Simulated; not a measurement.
We consider wurtzite ZnSe (metastable phase), described by r²SCAN-D4 (PAW).

Numerical settings: plane-wave cutoff 560 eV, 12×12×6 k mesh (along the axes of the cell as run), Fermi–Dirac smearing 0.01 eV, scalar-relativistic PAW data made under PBE.

Shape and atoms are relaxed at each volume.

The direct gap at Γ against volume; x = 100 ln(V/22.496 Å³). One gap is withheld.

```tsv
V (Å³/atom)	x	gap (eV)
21.596	-4.08	2.147
22.046	-2.02	2.057
22.496	0.00	1.968
22.946	1.98	1.883
23.396	3.92	?
```

**Question.** Fit a straight line to the rows shown, give the volume deformation potential and predict the withheld gap.

**Answer.** Means of the 4 rows: x̄ = -1.030, ȳ = 2.0137 eV. Σ(x − x̄)(y − ȳ) = -0.8899 and Σ(x − x̄)² = 20.404, so the slope is -0.0436 eV per unit of x, and dE_g/d ln V = -4.4 eV. At x = 3.92: 2.0137 + (-0.0436) × (3.92 − (-1.030)) = 1.798 eV. The run gives 1.800 eV, 0.002 eV above the line.

Spin–orbit coupling is not included.

Note: the bulk modulus comes from volumes at which shape and atoms were relaxed.

The program is a code for electronic structure.
